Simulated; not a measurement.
Input file for the program: R-HF/def2-TZVPP on CH2O (SMILES C=O).

Input:
```yaml
crystal:
  periodic: [false, false, false]
  atoms:
    - {symbol: C, position_ang: [-0.51578367, 0.09812286, 0.00047809]}
    - {symbol: O, position_ang: [0.64086674, -0.12191870, -0.00059409]}
    - {symbol: H, position_ang: [-1.25760668, -0.70428134, 0.00072084]}
    - {symbol: H, position_ang: [-0.91115038, 1.11686641, 0.00128969]}
basis:
  gaussian:
    orbitals: def2-TZVPP
hamiltonian:
  xc: {name: HF}
accuracy: high
phonons: {}
scf: {lower_state_search: off}
```

It printed:

```
WARN dft: RAYON_NUM_THREADS=2 ignored (pool sized by the plan → 2); use --threads N
Functional definition: HF
these checks for a lower state are left out or cut short: stability, starts, cluster_reference, orbital_swaps, neighbouring_geometries, increment
integrals: 0.09 GiB planned
1598 factors; integrals over basis functions are off by at most 2.2e-9 eV
mean field: 0.18 GiB planned
mean field evaluation 1: about -3097.9581 eV, gradient 3.1e1 eV
mean field evaluation 2: about -3097.9581 eV, gradient 3.1e1 eV
mean field evaluation 4: about -3099.8594 eV, gradient 2.3e0 eV
mean field evaluation 8: about -3099.8843 eV, gradient 8.6e-4 eV
mean field -3099.88426380 eV, -113.9186455176 hartree, gradient 3.0e-8 eV, S^2 0.000000; 0 other end points of the search recorded, 0 dependent functions left out
the calculation of the forces begins
reference -3099.88426380 eV, -113.9186455176 hartree; 8, 8 occupied and 82, 82 virtual orbitals, 1598 factors
these checks for a lower state are left out or cut short: stability, starts, cluster_reference, orbital_swaps, neighbouring_geometries, increment
integrals: 0.09 GiB planned
1598 factors; integrals over basis functions are off by at most 2.2e-9 eV
mean field: 0.18 GiB planned
mean field evaluation 16: about -3099.8839 eV, gradient 2.4e-1 eV
mean field -3099.88405467 eV, -113.9186378324 hartree, gradient 1.9e-8 eV, S^2 0.000000; 0 other end points of the search recorded, 0 dependent functions left out
the calculation of the forces begins
reference -3099.88405467 eV, -113.9186378324 hartree; 8, 8 occupied and 82, 82 virtual orbitals, 1598 factors
these checks for a lower state are left out or cut short: stability, starts, cluster_reference, orbital_swaps, neighbouring_geometries, increment
integrals: 0.09 GiB planned
1598 factors; integrals over basis functions are off by at most 2.2e-9 eV
mean field: 0.18 GiB planned
mean field -3099.88405437 eV, -113.9186378213 hartree, gradient 1.7e-8 eV, S^2 0.000000; 0 other end points of the search recorded, 0 dependent functions left out
the calculation of the forces begins
reference -3099.88405437 eV, -113.9186378213 hartree; 8, 8 occupied and 82, 82 virtual orbitals, 1598 factors
these checks for a lower state are left out or cut short: stability, starts, cluster_reference, orbital_swaps, neighbouring_geometries, increment
integrals: 0.09 GiB planned
1598 factors; integrals over basis functions are off by at most 2.2e-9 eV
mean field: 0.18 GiB planned
mean field evaluation 32: about -3099.8841 eV, gradient 2.9e-8 eV
mean field -3099.88414535 eV, -113.9186411648 hartree, gradient 2.9e-8 eV, S^2 0.000000; 0 other end points of the search recorded, 0 dependent functions left out
the calculation of the forces begins
reference -3099.88414535 eV, -113.9186411648 hartree; 8, 8 occupied and 82, 82 virtual orbitals, 1598 factors
these checks for a lower state are left out or cut short: stability, starts, cluster_reference, orbital_swaps, neighbouring_geometries, increment
integrals: 0.09 GiB planned
1598 factors; integrals over basis functions are off by at most 2.2e-9 eV
mean field: 0.18 GiB planned
mean field -3099.88414513 eV, -113.9186411565 hartree, gradient 1.3e-8 eV, S^2 0.000000; 0 other end points of the search recorded, 0 dependent functions left out
the calculation of the forces begins
reference -3099.88414513 eV, -113.9186411565 hartree; 8, 8 occupied and 82, 82 virtual orbitals, 1598 factors
these checks for a lower state are left out or cut short: stability, starts, cluster_reference, orbital_swaps, neighbouring_geometries, increment
integrals: 0.09 GiB planned
1598 factors; integrals over basis functions are off by at most 2.2e-9 eV
mean field: 0.18 GiB planned
mean field -3099.88420355 eV, -113.9186433034 hartree, gradient 2.0e-8 eV, S^2 0.000000; 0 other end points of the search recorded, 0 dependent functions left out
the calculation of the forces begins
reference -3099.88420355 eV, -113.9186433034 hartree; 8, 8 occupied and 82, 82 virtual orbitals, 1598 factors
these checks for a lower state are left out or cut short: stability, starts, cluster_reference, orbital_swaps, neighbouring_geometries, increment
integrals: 0.09 GiB planned
1598 factors; integrals over basis functions are off by at most 2.2e-9 eV
mean field: 0.18 GiB planned
mean field -3099.88420375 eV, -113.9186433110 hartree, gradient 2.2e-8 eV, S^2 0.000000; 0 other end points of the search recorded, 0 dependent functions left out
the calculation of the forces begins
reference -3099.88420375 eV, -113.9186433110 hartree; 8, 8 occupied and 82, 82 virtual orbitals, 1598 factors
these checks for a lower state are left out or cut short: stability, starts, cluster_reference, orbital_swaps, neighbouring_geometries, increment
integrals: 0.09 GiB planned
1598 factors; integrals over basis functions are off by at most 2.2e-9 eV
mean field: 0.18 GiB planned
mean field -3099.88422614 eV, -113.9186441337 hartree, gradient 2.1e-8 eV, S^2 0.000000; 0 other end points of the search recorded, 0 dependent functions left out
the calculation of the forces begins
reference -3099.88422614 eV, -113.9186441337 hartree; 8, 8 occupied and 82, 82 virtual orbitals, 1598 factors
these checks for a lower state are left out or cut short: stability, starts, cluster_reference, orbital_swaps, neighbouring_geometries, increment
integrals: 0.09 GiB planned
1598 factors; integrals over basis functions are off by at most 2.2e-9 eV
mean field: 0.18 GiB planned
mean field evaluation 64: about -3099.8842 eV, gradient 2.4e-8 eV
mean field -3099.88422612 eV, -113.9186441329 hartree, gradient 2.4e-8 eV, S^2 0.000000; 0 other end points of the search recorded, 0 dependent functions left out
the calculation of the forces begins
reference -3099.88422612 eV, -113.9186441329 hartree; 8, 8 occupied and 82, 82 virtual orbitals, 1598 factors
Total energy: -3099.88426380 eV, -113.9186455176 hartree
Atom 0 at    -0.515784     0.098123     0.000478 Å, force    -0.000003     0.000001     0.000000 eV/Å
Atom 1 at     0.640867    -0.121919    -0.000594 Å, force    -0.000002     0.000000     0.000000 eV/Å
Atom 2 at    -1.257607    -0.704281     0.000721 Å, force     0.000004     0.000008     0.000000 eV/Å
Atom 3 at    -0.911150     1.116866     0.001290 Å, force     0.000001    -0.000009    -0.000000 eV/Å
Dipole moment:    -0.548037     0.104259     0.000508 e Å
Vibrations: 1338.86 1370.70 1651.67 1995.40 3087.38 3156.35 cm⁻¹, zero-point energy 0.781123 eV
Checks for a lower state left out: stability, starts, cluster_reference, orbital_swaps, neighbouring_geometries, increment
```

The calculation finished and met its thresholds.

Cost: roughly 25 core-seconds.
